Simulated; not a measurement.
**O–Si–SiH⁺, quintet in cc-pVDZ: errors against UCCSDT(Q)**

Geometry: that of the O–Si–SiH, quartet, kept fixed.

```yaml
atoms:
  - { symbol: O, position_ang: [0.0000, -0.5420, 1.8404] }
  - { symbol: Si, position_ang: [0.0000, 0.4073, 0.6440] }
  - { symbol: Si, position_ang: [0.0000, -0.0524, -1.6044] }
  - { symbol: H, position_ang: [0.0000, -1.2857, -2.4523] }
```

Basis cc-pVDZ. Only valence electrons are correlated (noble-gas cores frozen), which leaves 14 electrons in 44 orbitals. R marks a restricted (for open shells ROHF) determinant, U an unrestricted one.

Full CI isn't at hand for all of this; UCCSDT(Q) serves as the reference, and is uncertain by about the last step of the cluster series. The frozen core follows each run's orbitals, which can shift R against U totals by a few meV.

For open shells CISD is restricted-active-space CI with the open shells as a complete middle space.

- UHF ⟨S²⟩: 6.024
- T1 diagnostic (RCCSD): 0.0292
- largest doubles amplitude (RCCSD): 0.057
- T1 diagnostic (UCCSD): 0.0253

```json
{"level": "RHF", "E − E(UCCSDT(Q)) (meV)": "8361", "share of correlation (%)": "0.00", "wall time": "–"}
{"level": "UHF", "E − E(UCCSDT(Q)) (meV)": "8136", "share of correlation (%)": "2.69", "wall time": "–"}
{"level": "RMP2", "E − E(UCCSDT(Q)) (meV)": "1356", "share of correlation (%)": "83.79", "wall time": "–"}
{"level": "UMP2", "E − E(UCCSDT(Q)) (meV)": "1375", "share of correlation (%)": "83.55", "wall time": "–"}
{"level": "CISD", "E − E(UCCSDT(Q)) (meV)": "1016", "share of correlation (%)": "87.85", "wall time": "22 s"}
{"level": "RCCSD", "E − E(UCCSDT(Q)) (meV)": "312", "share of correlation (%)": "96.27", "wall time": "–"}
{"level": "UCCSD", "E − E(UCCSDT(Q)) (meV)": "305", "share of correlation (%)": "96.35", "wall time": "–"}
{"level": "RCCSD(T)", "E − E(UCCSDT(Q)) (meV)": "74", "share of correlation (%)": "99.12", "wall time": "13 s"}
{"level": "UCCSD(T)", "E − E(UCCSDT(Q)) (meV)": "74", "share of correlation (%)": "99.12", "wall time": "12 s"}
{"level": "BCCD(T)", "E − E(UCCSDT(Q)) (meV)": "73", "share of correlation (%)": "99.13", "wall time": "14 s"}
{"level": "RCCSDT", "E − E(UCCSDT(Q)) (meV)": "22", "share of correlation (%)": "99.74", "wall time": "–"}
{"level": "UCCSDT", "E − E(UCCSDT(Q)) (meV)": "20", "share of correlation (%)": "99.76", "wall time": "–"}
{"level": "RCCSDT(Q)", "E − E(UCCSDT(Q)) (meV)": "3", "share of correlation (%)": "99.96", "wall time": "92 s"}
```

The correlation energy at UCCSDT(Q), counted from RHF, is -8.361 eV. That run took 82 s on 1 thread of Arm Neoverse V2, shared host.

Times hold each run's SCF and search for its determinant on a shared host, so for small cases they say little of a method's own cost; they ran on 1 thread of Arm Neoverse V2.
